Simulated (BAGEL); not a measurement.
# singlet [C2HF2]+, step by step

Aim: the energy (singlet [C2HF2]+, HF/def2-SVP), then the energy (doublet C2HF2, NEVPT2(3,3)/def2-SVP), then a single-point energy (doublet C2HF2, CASPT2(3,3)/def2-SVP) of C2HF2. 

The results are computed with BAGEL 1.2.2.

## (1) The system as given

[C2HF2]+: 5 atoms, total charge +1, spin state singlet. As SMILES of the parent species, `[CH]=C(F)F`. The shape is that of a PBE0-D4/def2-TZVP optimisation. That shape belongs to the parent species and isn't relaxed for this state.

Bond lengths: C1–C2 1.301 Å, C2–F3 1.313 Å, C2–F4 1.320 Å, C1–H5 1.072 Å. Angles: C1–C2–F3 125.0°, C1–C2–F4 125.4°, F3–C2–F4 109.6°, C2–C1–H5 140.6°.

## (2) The energy at HF/def2-SVP (density fitting with svp-jkfit) (run 1)

The input, job.json:

```json
{ "bagel" : [

{
  "title" : "molecule",
  "basis" : "svp",
  "df_basis" : "svp-jkfit",
  "angstrom" : true,
  "geometry" : [
    { "atom" : "C", "xyz" : [      -0.028194,       0.912693,      -0.014895 ] },
    { "atom" : "C", "xyz" : [       0.163606,      -0.366107,       0.124605 ] },
    { "atom" : "F", "xyz" : [       1.043806,      -0.911707,       0.932505 ] },
    { "atom" : "F", "xyz" : [      -0.492594,      -1.313207,      -0.520295 ] },
    { "atom" : "H", "xyz" : [      -0.636600,       1.604500,      -0.563400 ] }
  ]
},

{
  "title" : "hf",
  "charge" : 1
},

{
  "title" : "print",
  "file" : "orbitals.molden",
  "orbitals" : true
}

]}
```

Started as:

```console
$ BAGEL_NUM_THREADS=1 BAGEL job.json > job.out
```

Output:

```text
* using 1 threads per process

  ===============================================================
  ===============================================================

  *** Geometry ***

  { "atom" : "C", "xyz" : [     -0.053279,      1.724740,     -0.028147 ] },
  { "atom" : "C", "xyz" : [      0.309171,     -0.691842,      0.235469 ] },
  { "atom" : "F", "xyz" : [      1.972507,     -1.722877,      1.762179 ] },
  { "atom" : "F", "xyz" : [     -0.930868,     -2.481602,     -0.983215 ] },
  { "atom" : "H", "xyz" : [     -1.203000,      3.032066,     -1.064672 ] },

  Number of auxiliary basis functions:      322

  Since a DF basis is specified, we compute 2- and 3-index integrals:
    o Being stored without compression. Storage requirement is 0.010 GB

  Number of basis functions:       61
  Number of electrons      :       31

    * METHOD: MOLECULE                             0.09

  *** RHF ***

  === Nuclear Repulsion ===
   109.9759962542

      * DIIS with orbital gradients will be used.

  === RHF iteration (svp) ===
      0       -274.28334657          0.02590464           0.02
      1       -274.39707310          0.01674047           0.02
      2       -274.46079754          0.00201467           0.02
      3       -274.46263630          0.00048350           0.02
      4       -274.46278149          0.00017700           0.02
      5       -274.46280150          0.00007221           0.02
      6       -274.46280376          0.00002758           0.02
      7       -274.46280414          0.00000463           0.02
      8       -274.46280415          0.00000139           0.02
      9       -274.46280416          0.00000058           0.02
     10       -274.46280416          0.00000019           0.02
     11       -274.46280416          0.00000007           0.02
     12       -274.46280416          0.00000003           0.02
     13       -274.46280416          0.00000001           0.02
     14       -274.46280416          0.00000000           0.02
    * SCF iteration converged.

    * Permanent dipole moment:
           (    0.394864,    -2.290498,     0.298028) a.u.

    * METHOD: HF                                   0.38

    * METHOD: PRINT                                0.01

  ===============================================================
```

It took 0.61 s on 1 thread of Arm Neoverse V1, shared host; peak memory 0.14 GiB.

## (3) Doublet neutral C2HF2: a single-point energy at NEVPT2(3,3)/def2-SVP (density fitting with svp-jkfit) (run 2)

The input, calc.json:

```json
{ "bagel": [

{
  "title": "molecule",
  "basis": "svp",
  "df_basis": "svp-jkfit",
  "angstrom": true,
  "geometry": [
    { "atom": "C", "xyz": [      -0.028194,       0.912693,      -0.014895 ] },
    { "atom": "C", "xyz": [       0.163606,      -0.366107,       0.124605 ] },
    { "atom": "F", "xyz": [       1.043806,      -0.911707,       0.932505 ] },
    { "atom": "F", "xyz": [      -0.492594,      -1.313207,      -0.520295 ] },
    { "atom": "H", "xyz": [      -0.636600,       1.604500,      -0.563400 ] }
  ]
},

{
  "title": "hf",
  "charge": 1
},

{
  "title": "casscf",
  "nstate": 1,
  "nact": 3,
  "nclosed": 14,
  "nspin": 1,
  "active": [9, 16, 18],
  "maxiter": 200,
  "natocc": true
},

{
  "title": "nevpt2",
  "nstate": 1,
  "nact": 3,
  "nclosed": 14,
  "nspin": 1,
  "active": [9, 16, 18],
  "maxiter": 200,
  "natocc": true,
  "ncore": 4
},

{
  "title": "print",
  "file": "orbitals.molden",
  "orbitals": true
}

]}
```

Started as:

```console
$ BAGEL_NUM_THREADS=1 BAGEL calc.json > calc.out
```

Output:

```text
* using 1 threads per process

  ===============================================================
  ===============================================================

  *** Geometry ***

  { "atom" : "C", "xyz" : [     -0.053279,      1.724740,     -0.028147 ] },
  { "atom" : "C", "xyz" : [      0.309171,     -0.691842,      0.235469 ] },
  { "atom" : "F", "xyz" : [      1.972507,     -1.722877,      1.762179 ] },
  { "atom" : "F", "xyz" : [     -0.930868,     -2.481602,     -0.983215 ] },
  { "atom" : "H", "xyz" : [     -1.203000,      3.032066,     -1.064672 ] },

  Number of auxiliary basis functions:      322

  Since a DF basis is specified, we compute 2- and 3-index integrals:
    o Being stored without compression. Storage requirement is 0.010 GB

  Number of basis functions:       61
  Number of electrons      :       31

    * METHOD: MOLECULE                             0.09

  *** RHF ***

  === Nuclear Repulsion ===
   109.9759962542

      * DIIS with orbital gradients will be used.

  === RHF iteration (svp) ===
      0       -274.28334657          0.02590464           0.02
      1       -274.39707310          0.01674047           0.02
      2       -274.46079754          0.00201467           0.02
[... 11 lines of this table left out ...]
     14       -274.46280416          0.00000000           0.02
    * SCF iteration converged.

    * Permanent dipole moment:
           (    0.394864,    -2.290498,     0.298028) a.u.

    * METHOD: HF                                   0.37

  ---------------------------
      CASSCF calculation
  ---------------------------

    ==== Active orbitals : =====
         Orbital 9
         Orbital 16
         Orbital 18
    ============================

    * nstate   :      1
    * nclosed  :     14
    * nact     :      3
    * nvirt    :     44
  === CASSCF iteration (svp) ===

    * Using the second-order algorithm

      0  0      -274.80687956     2.60e-02      0.01

      1  0      -274.86277044     1.37e-03      0.14
[... 19 lines of this table left out ...]
     11  0      -274.87752230     4.80e-09      0.10

    * Second-order optimization converged. *

     guess   0:   closed 1..                  open .1.

  === FCI iteration ===

      0  0      -274.86223238     5.56e-02      0.00
      1  0      -274.87745226     2.72e-03      0.00
      2  0      -274.87752085     3.82e-04      0.00
[... 4 lines of this table left out ...]
      7  0 *    -274.87752230     1.08e-15      0.00

     * ci vector, state   0, <S^2> = 0.7500
       2a.     0.9956196160
       .a2     0.0847111124

    * METHOD: CASSCF                               1.43

    * freezing 4 orbitals

  === DF-NEVPT2 calculation ===

    * 3-index integral transformation done
    * assembly done

      NEVPT2 correlation energy:   -0.5791548749      0.09

          (+0)     -0.4994201616
          (+0)'    -0.0142212527
          (+1)     -0.0104429109
          (+1)'    -0.0002110021
          (+2)     -0.0001976160
          (-1)     -0.0354363559
          (-1)'    -0.0056871533
          (-2)     -0.0135384223

      NEVPT2 total energy:       -275.4566771727

    * METHOD: NEVPT2                               0.13

    * METHOD: PRINT                                0.01

  ===============================================================
```

It took 2.1 s on 1 thread of Arm Neoverse V1, shared host; peak memory 0.14 GiB.

## (4) Doublet neutral C2HF2: the energy at CASPT2(3,3)/def2-SVP (density fitting with svp-jkfit) (run 3)

The input, job.json:

```json
{ "bagel": [

{
  "title": "molecule",
  "basis": "svp",
  "df_basis": "svp-jkfit",
  "angstrom": "true",
  "geometry": [
    { "atom": "C", "xyz": [   -0.028194,    0.912693,   -0.014895 ] },
    { "atom": "C", "xyz": [    0.163606,   -0.366107,    0.124605 ] },
    { "atom": "F", "xyz": [    1.043806,   -0.911707,    0.932505 ] },
    { "atom": "F", "xyz": [   -0.492594,   -1.313207,   -0.520295 ] },
    { "atom": "H", "xyz": [   -0.636600,    1.604500,   -0.563400 ] }
  ]
},
{
  "title": "hf",
  "charge": 1
},
{
  "title": "casscf",
  "nstate": 1,
  "nact": 3,
  "nclosed": 14,
  "nspin": 1,
  "active": [9, 16, 18],
  "maxiter": 200,
  "natocc": "true"
},
{
  "title": "print",
  "file": "orbitals.molden",
  "orbitals": "true"
},
{
  "title": "smith",
  "method": "caspt2",
  "ms": "true",
  "xms": "true",
  "sssr": "true",
  "shift": 0.2,
  "shift_imag": "true",
  "ncore": 4
}

]}
```

Started as:

```console
$ BAGEL_NUM_THREADS=1 BAGEL job.json > job.out
```

Output:

```text
* using 1 threads per process

  ===============================================================
  ===============================================================

  *** Geometry ***

  { "atom" : "C", "xyz" : [     -0.053279,      1.724740,     -0.028147 ] },
  { "atom" : "C", "xyz" : [      0.309171,     -0.691842,      0.235469 ] },
  { "atom" : "F", "xyz" : [      1.972507,     -1.722877,      1.762179 ] },
  { "atom" : "F", "xyz" : [     -0.930868,     -2.481602,     -0.983215 ] },
  { "atom" : "H", "xyz" : [     -1.203000,      3.032066,     -1.064672 ] },

  Number of auxiliary basis functions:      322

  Since a DF basis is specified, we compute 2- and 3-index integrals:
    o Being stored without compression. Storage requirement is 0.010 GB

  Number of basis functions:       61
  Number of electrons      :       31

    * METHOD: MOLECULE                             0.09

  *** RHF ***

  === Nuclear Repulsion ===
   109.9759962542

      * DIIS with orbital gradients will be used.

[... 6 lines left out ...]
    * SCF iteration converged.
[... 1 line left out ...]
    * Permanent dipole moment:
[... 28 lines left out ...]
    * Second-order optimization converged. *
[... 11 lines left out ...]
     * ci vector, state   0, <S^2> = 0.7500
[... 16 lines left out ...]
    * Zeroth order energy : state  0       -1.6307613767
[... 3 lines left out ...]
      -------------------------------------------  CASPT2 iteration  ---------------------------------------------------
       #      aibj      arbs      arbi      airj      risj      airs      arst      rist         Etot      error   time
      ------------------------------------------------------------------------------------------------------------------

       0  -0.49912  -0.01651  -0.03847  -0.01210  -0.00031  -0.01321  -0.00558  -0.00022   -0.5855088  0.0019684   0.05
       1  -0.49933  -0.01656  -0.03858  -0.01222  -0.00033  -0.01349  -0.00571  -0.00023   -0.5864553  0.0003405   0.04
       2  -0.49935  -0.01656  -0.03859  -0.01222  -0.00034  -0.01349  -0.00571  -0.00023   -0.5864901  0.0000599   0.04
       3  -0.49935  -0.01656  -0.03859  -0.01222  -0.00034  -0.01349  -0.00571  -0.00023   -0.5864911  0.0000125   0.04
       4  -0.49935  -0.01656  -0.03859  -0.01222  -0.00034  -0.01349  -0.00571  -0.00023   -0.5864911  0.0000033   0.04
       5  -0.49935  -0.01656  -0.03859  -0.01222  -0.00034  -0.01349  -0.00571  -0.00023   -0.5864911  0.0000006   0.04

      ------------------------------------------------------------------------------------------------------------------

    * CASPT2 energy : state  0     -275.4661058833
        w/o shift correction       -275.4640134087
        reference weight              0.8672590405

    * METHOD: SMITH                                0.35

  ===============================================================
```

Run time: 2.4 s. Hardware: 1 thread of Arm Neoverse V1, shared host; peak memory 0.14 GiB.

## (5) Summary of results

| quantity | value |
| --- | --- |
| run 1, HF/def2-SVP: total energy | -274.46280 Eh |
| run 1, HF/def2-SVP: HOMO energy | -20.47 eV |
| run 1, HF/def2-SVP: LUMO energy | -9.21 eV |
| run 1, HF/def2-SVP: HOMO–LUMO gap | 11.26 eV |
| doublet neutral C2HF2, run 2: total energy | -275.45668 Eh |
| doublet neutral C2HF2, run 3: total energy | -275.46611 Eh |
